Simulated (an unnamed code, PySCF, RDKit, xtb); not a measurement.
# C5H12O: a search for the lowest isomer, part 2 of 2

Only the formula C5H12O is given. Aim: find the structure of lowest free energy at 298.15 K, then its properties.

xtb, the unnamed code and PySCF; isolated molecules. The steps go on from the part before.

**11. c771b at CCSD(T)/def2-SVP**

Input file input.yaml:

```yaml
crystal:
  periodic: [false, false, false]
  atoms:
    - symbol: C
      position_ang: [0.938678, -1.370060, -0.551338]
    - symbol: C
      position_ang: [0.037129, -0.134274, -0.638331]
    - symbol: C
      position_ang: [0.270927, 0.956485, 0.425070]
    - symbol: C
      position_ang: [1.679557, 1.562598, 0.327233]
    - symbol: C
      position_ang: [-0.007322, 0.442999, 1.846367]
    - symbol: O
      position_ang: [-0.700540, 1.963766, 0.088753]
    - symbol: H
      position_ang: [1.998559, -1.114853, -0.663846]
    - symbol: H
      position_ang: [0.821004, -1.898991, 0.401306]
    - symbol: H
      position_ang: [0.688097, -2.077836, -1.349417]
    - symbol: H
      position_ang: [0.152630, 0.340175, -1.621059]
    - symbol: H
      position_ang: [-1.015100, -0.437431, -0.566839]
    - symbol: H
      position_ang: [1.787157, 2.395861, 1.034432]
    - symbol: H
      position_ang: [2.460649, 0.831887, 0.563997]
    - symbol: H
      position_ang: [1.857426, 1.949814, -0.681793]
    - symbol: H
      position_ang: [0.699637, -0.337156, 2.149121]
    - symbol: H
      position_ang: [-1.023201, 0.038833, 1.912294]
    - symbol: H
      position_ang: [0.079977, 1.262063, 2.572711]
    - symbol: H
      position_ang: [-0.603788, 2.686206, 0.729976]
basis:
  gaussian: {orbitals: def2-SVP}
magnetization: {spin_polarized: false, initial_magnetization: 0}
correlation: {method: ccsd_t, frozen_orbitals: {O: 1, H: 0, C: 1}}
```

The run is started by

```bash
$ dft run input.yaml --threads 2 --pin off --max-ram 4350MiB --events-out events.jsonl --progress --plain --runs-dir runs
```

Log, cut to the lines that bear on the results:

```text
Warning: RAYON_NUM_THREADS=2 ignored (pool sized by the plan → 2); use --threads N
Functional definition: HF
  name "HF"
[...]
1484 factors; integrals over basis functions are off by at most 1.3e-3 eV
[...]
mean field -7374.07249528 eV, -270.9921658758 hartree, gradient 1.2e-6 eV, S^2 0.000000; 0 other end points of the search recorded, 0 dependent functions left out
6 core orbitals not correlated: weight in the atoms' cores, before any rotation towards them, 1.000 or more for the frozen orbitals, at most 0.000 for the correlated occupied ones
reference -7374.07249528 eV, -270.9921658758 hartree; 19, 19 occupied and 119, 119 virtual orbitals, 1484 factors
second order -24.94450908 eV of doubles, -0.00000000 eV of singles
cycle   1  -26.18993409 eV  change    -1.2e0 eV  update   9.7e-2
[...]
cycle   8  -26.94473007 eV  change    1.2e-5 eV  update   3.2e-5
perturbative correction -0.77303619 eV, -0.0284085562 hartree
Total energy: -7401.79026155 eV, -272.0107749984 hartree
```

Wall time 39 s (2 threads of AMD EPYC 7R13 (Zen 3), shared host); peak memory 1.3 GiB.

**12. Free energies and the winner**

Energies in kcal/mol from c771a; G adds the thermal terms to the CCSD(T)/def2-SVP + MP2/def2-TZVPP - MP2/def2-SVP energy. The columns left of the relaxed level are at the tight-binding geometries.

```tsv
label	SMILES	spin	GFN2-xTB	HF/STO-3G	r2SCAN-D4/def2-SVP	B3LYP/6-31G*	HF/def2-SVP	MP2/def2-SVP	CCSD(T)/def2-SVP + MP2/def2-TZVPP - MP2/def2-SVP	G	share at equilibrium	T1
c771a	CCC(C)(C)O	singlet	0.0	0.0	0.0	0.0	0.0	0.0	0.0	0.0	75.5 %	0.008
c771b	CCC(C)(C)O	singlet	0.1	0.8	0.6	0.5	0.8	0.8	0.3	0.7	23.7 %	0.008
c145b	CC(C)[C@H](C)O	singlet	1.4	2.1	2.6	2.2	2.4	3.1	2.8	2.9	0.6 %	0.008
c439a	CCC[C@H](C)O	singlet	1.4	0.4	3.3	1.4	1.1	4.0	3.6	3.5	0.2 %	0.008
```

Lowest found: c771a, `CCC(C)(C)O`, a singlet of point group C1. Some bond lengths: C1–C2 1.532 Å, C2–C3 1.547 Å, C3–C4 1.537 Å, C3–C5 1.532 Å, C3–O6 1.439 Å, C1–H7 1.096 Å, C1–H8 1.095 Å, C1–H9 1.095 Å, C2–H10 1.101 Å, C2–H11 1.099 Å, C4–H12 1.095 Å, C4–H13 1.096 Å, C4–H14 1.098 Å, C5–H15 1.094 Å, C5–H16 1.095 Å, C5–H17 1.096 Å. Some angles: C1–C2–C3 115.1°, C2–C3–C4 109.9°, C2–C3–C5 112.3°, C2–C3–O6 110.0°, C4–C3–C5 110.3°, C4–C3–O6 109.3°, C5–C3–O6 104.9°, C1–C2–H10 109.1°, C1–C2–H11 110.1°, C3–C2–H10 107.5°.

```xyz
18

C     0.2485   -1.4642    2.0727
C     0.4716   -0.6431    0.7986
C    -0.7743    0.1137    0.2798
C    -0.4368    0.8396   -1.0321
C    -1.3225    1.1048    1.3109
O    -1.8511   -0.8122    0.0487
H     1.1267   -2.0805    2.2956
H     0.0667   -0.8247    2.9433
H    -0.6160   -2.1253    1.9562
H     0.8116   -1.3134   -0.0061
H     1.2868    0.0774    0.9518
H    -1.3295    1.3308   -1.4333
H     0.3408    1.5981   -0.8843
H    -0.0683    0.1311   -1.7863
H    -1.6564    0.5837    2.2126
H    -2.1823    1.6405    0.8954
H    -0.5582    1.8376    1.5921
H    -1.5590   -1.4297   -0.6416
```

**13. Density, orbitals and dipole (PBE0/def2-SVPD)**

Input file input.yaml:

```yaml
crystal:
  periodic: [false, false, false]
  atoms:
    - {symbol: C, position_ang: [0.248548, -1.464182, 2.072701]}
    - {symbol: C, position_ang: [0.471611, -0.643137, 0.798614]}
    - {symbol: C, position_ang: [-0.774329, 0.113702, 0.279809]}
    - {symbol: C, position_ang: [-0.436799, 0.839601, -1.032090]}
    - {symbol: C, position_ang: [-1.322499, 1.104777, 1.310862]}
    - {symbol: O, position_ang: [-1.851132, -0.812210, 0.048664]}
    - {symbol: H, position_ang: [1.126721, -2.080535, 2.295639]}
    - {symbol: H, position_ang: [0.066699, -0.824655, 2.943271]}
    - {symbol: H, position_ang: [-0.616016, -2.125302, 1.956160]}
    - {symbol: H, position_ang: [0.811589, -1.313427, -0.006130]}
    - {symbol: H, position_ang: [1.286849, 0.077372, 0.951756]}
    - {symbol: H, position_ang: [-1.329528, 1.330770, -1.433283]}
    - {symbol: H, position_ang: [0.340848, 1.598149, -0.884269]}
    - {symbol: H, position_ang: [-0.068278, 0.131145, -1.786346]}
    - {symbol: H, position_ang: [-1.656390, 0.583671, 2.212590]}
    - {symbol: H, position_ang: [-2.182303, 1.640493, 0.895392]}
    - {symbol: H, position_ang: [-0.558157, 1.837609, 1.592128]}
    - {symbol: H, position_ang: [-1.558985, -1.429729, -0.641570]}
basis:
  gaussian:
    orbitals: def2-SVPD
hamiltonian:
  xc: {name: PBE0}
output:
  forces: true
  orbitals: {seedname: orbitals}
```

The run is started by

```bash
$ dft run input.yaml --threads 2 --pin off --max-ram 4350MiB --events-out events.jsonl --progress --plain --runs-dir runs
```

Log, cut to the lines that bear on the results:

```text
Warning: RAYON_NUM_THREADS=2 ignored (pool sized by the plan → 2); use --threads N
Functional definition: PBE0
  name "PBE0"
[...]
1798 factors; their error is unknown
[...]
mean field -7414.66549600 eV, -272.4839311371 hartree, gradient 1.9e-5 eV, S^2 0.000000; 0 other end points of the search recorded, 0 dependent functions left out
[...]
reference -7414.66553597 eV, -272.4839326061 hartree; 25, 25 occupied and 194, 194 virtual orbitals, 1798 factors
[...]
Atom 13 at    -0.068278     0.131145    -1.786346 Å, force     0.032199    -0.071390    -0.046688 eV/Å
Atom 14 at    -1.656390     0.583671     2.212590 Å, force    -0.025882    -0.075329     0.084104 eV/Å
Atom 15 at    -2.182303     1.640493     0.895392 Å, force    -0.073853     0.037484    -0.059023 eV/Å
Atom 16 at    -0.558157     1.837609     1.592128 Å, force     0.083270     0.058192     0.015755 eV/Å
Atom 17 at    -1.558985    -1.429729    -0.641570 Å, force    -0.231282     0.251669     0.331047 eV/Å
Dipole moment:     0.305822     0.023950    -0.135463 e Å
```

Wall time 8.1 s (2 threads of AMD EPYC 7R13 (Zen 3), shared host); peak memory 0.7 GiB.

**14. Frequencies after a tight-binding relaxation (GFN2-xTB)**

Input file start.xyz:

```xyz
18
c771a
C      0.248548    -1.464182     2.072701
C      0.471611    -0.643137     0.798614
C     -0.774329     0.113702     0.279809
C     -0.436799     0.839601    -1.032090
C     -1.322499     1.104777     1.310862
O     -1.851132    -0.812210     0.048664
H      1.126721    -2.080535     2.295639
H      0.066699    -0.824655     2.943271
H     -0.616016    -2.125302     1.956160
H      0.811589    -1.313427    -0.006130
H      1.286849     0.077372     0.951756
H     -1.329528     1.330770    -1.433283
H      0.340848     1.598149    -0.884269
H     -0.068278     0.131145    -1.786346
H     -1.656390     0.583671     2.212590
H     -2.182303     1.640493     0.895392
H     -0.558157     1.837609     1.592128
H     -1.558985    -1.429729    -0.641570
```

The run is started by

```bash
$ xtb start.xyz --gfn 2 --ohess tight
```

Log, cut to the lines that bear on the results:

```text
[...]
         ::                     SUMMARY                     ::
         :::::::::::::::::::::::::::::::::::::::::::::::::::::
         :: total energy             -20.894603902952 Eh    ::
         :: gradient norm              0.000083209169 Eh/a0 ::
         :: HOMO-LUMO gap             12.065650529959 eV    ::
         ::.................................................::
         :: SCC energy               -21.159008218194 Eh    ::
         :: -> isotropic ES            0.029268081031 Eh    ::
         :: -> anisotropic ES          0.005662687766 Eh    ::
         :: -> anisotropic XC          0.007827521121 Eh    ::
         :: -> dispersion             -0.010442244991 Eh    ::
         :: repulsion energy           0.264404315242 Eh    ::
         :: add. restraining           0.000000000000 Eh    ::
         :: total charge              -0.000000000000 e     ::
         :::::::::::::::::::::::::::::::::::::::::::::::::::::
[...]
          | TOTAL ENERGY              -20.894603902952 Eh   |
          | TOTAL ENTHALPY            -20.723809175887 Eh   |
          | TOTAL FREE ENERGY         -20.764299413527 Eh   |
          | GRADIENT NORM               0.000083186309 Eh/α |
[...]
```

**15. Electronic excitations (TD-B3LYP/def2-SVPD)**

An in-house driver calls PySCF's response routines at TD-B3LYP/def2-SVPD; it has no typed input.

Log:

```text
coarse grid: 13960 points
cycle   1  E = -272.6308062791  dE =  2.961e-01  |g| = 7.455e-01  |ddm| = 1.202e+01
cycle   2  E = -272.4693872988  dE =  1.614e-01  |g| = 1.172e+00  |ddm| = 3.802e+00
cycle   3  E = -272.7493484260  dE = -2.800e-01  |g| = 1.384e-01  |ddm| = 1.766e+00
cycle   4  E = -272.7531837130  dE = -3.835e-03  |g| = 3.770e-02  |ddm| = 3.579e-01
cycle   5  E = -272.7535147522  dE = -3.310e-04  |g| = 6.302e-03  |ddm| = 1.280e-01
cycle   6  E = -272.7535224177  dE = -7.666e-06  |g| = 2.745e-03  |ddm| = 2.241e-02
final grid: 131712 points
cycle   7  E = -272.8127513861  dE = -5.912e-05  |g| = 8.750e-03  |ddm| = 3.899e-01
cycle   8  E = -272.8127342495  dE =  1.714e-05  |g| = 1.217e-02  |ddm| = 7.407e-02
cycle   9  E = -272.8127707095  dE = -3.646e-05  |g| = 9.484e-04  |ddm| = 3.037e-02
cycle  10  E = -272.8127708695  dE = -1.600e-07  |g| = 2.960e-04  |ddm| = 1.620e-03
cycle  11  E = -272.8127708859  dE = -1.642e-08  |g| = 6.735e-05  |ddm| = 7.358e-04
cycle  12  E = -272.8127708868  dE = -9.150e-10  |g| = 2.363e-05  |ddm| = 2.631e-04
converged SCF energy = -272.8127708868

Static polarisability (au): isotropic 68.847, principal 64.403 68.040 74.098

Singlet excitations
state   eV       nm        f      main configurations
  1   6.6458    186.6   0.01442   H->L 0.95
  2   7.6956    161.1   0.00240   H->L+2 0.70, H->L+1 0.21
  3   7.8534    157.9   0.00612   H->L+1 0.77, H->L+2 0.20
  4   7.9207    156.5   0.04449   H-1->L 0.97
  5   8.1320    152.5   0.01419   H->L+3 0.93
  6   8.4045    147.5   0.00390   H->L+4 0.86, H->L+5 0.11
  7   8.4703    146.4   0.00902   H-2->L 0.95
  8   8.6540    143.3   0.00205   H-3->L 0.96

Triplet excitations (Tamm-Dancoff, eV): 6.4317 7.5863 7.7062
```

The roots found:

```tsv
excited state	energy (eV)	strength
1	6.646	0.0144
2	7.696	0.0024
3	7.853	0.0061
4	7.921	0.0445
5	8.132	0.0142
6	8.405	0.0039
7	8.470	0.0090
8	8.654	0.0021
```

**16. NMR shieldings (GIAO PBE0/pcSseg-1)**

An in-house driver calls PySCF's response routines at GIAO PBE0/pcSseg-1; it has no typed input.

Log:

```text
coarse grid: 13960 points
cycle   1  E = -272.4770343082  dE =  3.732e-01  |g| = 7.032e-01  |ddm| = 3.416e+00
cycle   2  E = -272.4034959932  dE =  7.354e-02  |g| = 9.565e-01  |ddm| = 1.388e+00
cycle   3  E = -272.5785067574  dE = -1.750e-01  |g| = 9.657e-02  |ddm| = 8.929e-01
cycle   4  E = -272.5802308210  dE = -1.724e-03  |g| = 3.142e-02  |ddm| = 9.095e-02
cycle   5  E = -272.5804538246  dE = -2.230e-04  |g| = 4.330e-03  |ddm| = 2.903e-02
cycle   6  E = -272.5804571241  dE = -3.299e-06  |g| = 1.783e-03  |ddm| = 5.302e-03
final grid: 131712 points
cycle   7  E = -272.6288685831  dE = -4.587e-05  |g| = 1.205e-02  |ddm| = 3.630e-02
cycle   8  E = -272.6288425174  dE =  2.607e-05  |g| = 1.656e-02  |ddm| = 2.293e-02
cycle   9  E = -272.6289015500  dE = -5.903e-05  |g| = 1.383e-03  |ddm| = 1.309e-02
cycle  10  E = -272.6289019171  dE = -3.671e-07  |g| = 2.361e-04  |ddm| = 1.220e-03
cycle  11  E = -272.6289019274  dE = -1.038e-08  |g| = 6.252e-05  |ddm| = 2.644e-04
cycle  12  E = -272.6289019282  dE = -7.690e-10  |g| = 2.316e-05  |ddm| = 7.501e-05
converged SCF energy = -272.6289019282

GIAO shielding tensors (ppm)
atom      isotropic    diamagn.    paramagn.     s11        s22        s33       span
  0 C      175.652     245.161     -69.509    166.943    173.968    186.044     19.101
  1 C      144.960     249.249    -104.289    130.886    134.976    169.019     38.133
  2 C      112.085     244.524    -132.439     91.518     99.570    145.168     53.650
  3 C      150.428     248.685     -98.257    131.344    133.641    186.299     54.955
  4 C      159.937     247.661     -87.724    141.803    152.666    185.341     43.537
  5 O      244.437     391.712    -147.275    193.060    223.428    316.822    123.762
  6 H       30.588      28.047       2.541     25.819     27.780     38.165     12.346
  7 H       30.474      29.407       1.067     25.484     29.539     36.398     10.914
  8 H       29.976      29.361       0.615     25.087     29.581     35.260     10.173
  9 H       30.386      33.439      -3.054     25.655     30.770     34.733      9.078
 10 H       30.047      32.942      -2.895     25.836     29.608     34.697      8.861
 11 H       29.939      30.873      -0.934     26.380     27.788     35.648      9.268
 12 H       30.222      31.540      -1.318     26.787     27.737     36.142      9.355
 13 H       30.518      31.929      -1.411     27.165     28.527     35.863      8.698
 14 H       29.867      30.528      -0.661     25.327     29.387     34.888      9.561
 15 H       30.192      29.945       0.247     26.544     28.093     35.938      9.395
 16 H       30.853      30.626       0.228     27.409     28.115     37.037      9.628
 17 H       31.799      34.266      -2.467     24.188     28.138     43.071     18.883
```

Isotropic shieldings, averaged over atoms that the bond graph makes equivalent (absolute, not shifts):

```tsv
atoms	shielding (ppm)
C1	175.7
C2	145.0
C3	112.1
C4, C5	155.2
O6	244.4
H7, H8, H9	30.35
H10, H11	30.22
H12, H13, H14, H15, H16, H17	30.27
H18	31.80
```

**17. The cation at the same geometry (PBE0/def2-SVPD)**

input.yaml: that of step 13 with these lines changed.

```diff
@@ -24,6 +24,7 @@
     orbitals: def2-SVPD
+total_charge: 1
+magnetization:
+  spin_polarized: true
+  initial_magnetization: 1
 hamiltonian:
-  xc: {name: PBE0}
-output:
-  forces: true
-  orbitals: {seedname: orbitals}
+  xc: pbe0
```

The run is started by

```bash
$ dft run input.yaml --threads 2 --pin off --max-ram 4350MiB --events-out events.jsonl --progress --plain --runs-dir runs
```

Log, cut to the lines that bear on the results:

```text
Warning: RAYON_NUM_THREADS=2 ignored (pool sized by the plan → 2); use --threads N
Functional definition: PBE0
  name "PBE0"
[...]
1798 factors; their error is unknown
[...]
mean field -7404.76587431 eV, -272.1201267503 hartree, gradient 3.5e-5 eV, S^2 0.754441; 4 other end points of the search recorded, 0 dependent functions left out
reference -7404.76591015 eV, -272.1201280674 hartree; 25, 24 occupied and 194, 195 virtual orbitals, 1798 factors
Total energy: -7404.76591015 eV, -272.1201280674 hartree
```

Wall time 16 s (2 threads of AMD EPYC 7R13 (Zen 3), shared host); peak memory 0.84 GiB.

Difference from the parent: 9.90 eV.

**18. The anion at the same geometry (PBE0/def2-SVPD)**

input.yaml: that of step 17 with these lines changed.

```diff
@@ -22,9 +22,6 @@
 basis:
-  gaussian:
-    orbitals: def2-SVPD
-total_charge: 1
-magnetization:
-  spin_polarized: true
-  initial_magnetization: 1
-hamiltonian:
-  xc: pbe0
+  gaussian: {orbitals: def2-SVPD}
+magnetization: {spin_polarized: true, initial_magnetization: 1}
+scf: {lower_state_search: off}
+total_charge: -1
+hamiltonian: {xc: pbe0}
```

The run is started by

```bash
$ dft run input.yaml --threads 2 --pin off --max-ram 4350MiB --events-out events.jsonl --progress --plain --runs-dir runs
```

Log, cut to the lines that bear on the results:

```text
Warning: RAYON_NUM_THREADS=2 ignored (pool sized by the plan → 2); use --threads N
Functional definition: PBE0
  name "PBE0"
[...]
1798 factors; their error is unknown
[...]
mean field -7413.10799293 eV, -272.4266939550 hartree, gradient 3.4e-6 eV, S^2 0.750443; 0 other end points of the search recorded, 0 dependent functions left out
reference -7413.10803654 eV, -272.4266955576 hartree; 26, 25 occupied and 193, 194 virtual orbitals, 1798 factors
Total energy: -7413.10803654 eV, -272.4266955576 hartree
Checks for a lower state left out: stability, starts, cluster_reference, orbital_swaps, neighbouring_geometries, increment
```

Wall time 9.6 s (2 threads of AMD EPYC 7R13 (Zen 3), shared host); peak memory 0.78 GiB.

Parent less the species with the added electron: -1.56 eV. The extra electron isn't bound at this geometry, so the number measures the basis, not the molecule.

**19. The triplet at the same geometry (PBE0/def2-SVPD)**

input.yaml: that of step 18 with these lines changed.

```diff
@@ -23,5 +23,3 @@
   gaussian: {orbitals: def2-SVPD}
-magnetization: {spin_polarized: true, initial_magnetization: 1}
-scf: {lower_state_search: off}
-total_charge: -1
+magnetization: {spin_polarized: true, initial_magnetization: 2}
 hamiltonian: {xc: pbe0}
```

The run is started by

```bash
$ dft run input.yaml --threads 2 --pin off --max-ram 4350MiB --events-out events.jsonl --progress --plain --runs-dir runs
```

Log, cut to the lines that bear on the results:

```text
Warning: RAYON_NUM_THREADS=2 ignored (pool sized by the plan → 2); use --threads N
Functional definition: PBE0
  name "PBE0"
[...]
1798 factors; their error is unknown
[...]
mean field -7407.96956421 eV, -272.2378601826 hartree, gradient 1.8e-5 eV, S^2 2.004848; 2 other end points of the search recorded, 0 dependent functions left out
reference -7407.96961403 eV, -272.2378620135 hartree; 26, 24 occupied and 193, 195 virtual orbitals, 1798 factors
Total energy: -7407.96961403 eV, -272.2378620135 hartree
```

Wall time 14 s (2 threads of AMD EPYC 7R13 (Zen 3), shared host); peak memory 0.84 GiB.

It lies 6.70 eV above the singlet.

**20. What came out**

This closing draws on all 2 parts.

| quantity | value |
| --- | --- |
| lowest structure found | CCC(C)(C)O, singlet, C1 |
| next finalist | CCC(C)(C)O, singlet, 0.7 kcal/mol higher in G |
| share at equilibrium, among the finalists | 75.5 % |
| funnel | 43 starts, 43 minima at GFN2-xTB, 18 screening runs, 6 relaxed, 4 ranked |
| harmonic wavenumbers, lowest and highest (B3LYP/6-31G*) | 111 and 3717 cm⁻¹ |
| rotational constants, same geometry | 0.1503, 0.08599, 0.08357 cm⁻¹ |
| dipole moment (PBE0/def2-SVPD) | 1.61 D |
| HOMO energy (PBE0/def2-SVPD) | -7.79 eV |
| LUMO energy (PBE0/def2-SVPD) | 0.44 eV |
| HOMO–LUMO gap (PBE0/def2-SVPD) | 8.23 eV |
| lowest excitation (TD-B3LYP/def2-SVPD) | 6.65 eV (f = 0.014) |
| strongest of the states computed, same level | 7.92 eV (f = 0.044) |
| lowest triplet excitation, same level, Tamm-Dancoff | 6.43 eV |
| vertical ionisation energy | 9.90 eV |
| vertical electron affinity | -1.56 eV (unbound: the value depends on the basis) |
| vertical triplet less singlet | +6.70 eV |

The search ends on `CCC(C)(C)O`. The next finalist is drawn with the same bonds. At 0.7 kcal/mol the two aren't resolved. GFN2-xTB, r2SCAN-D4/def2-SVP, B3LYP/6-31G*, HF/def2-SVP and MP2/def2-SVP already put its bonding pattern lowest among the structures in one piece; HF/STO-3G favours the singlet CCOC(C)C (c051a, not a finalist). 27 minima inside the window were never screened. Lowest found is not proven lowest: the search is finite, and each finalist counts with one conformer. Patterns outside the rules of the enumeration were met only by chance. The lowest isomer need not be the one that is made and kept in a bottle, which depends on barriers.
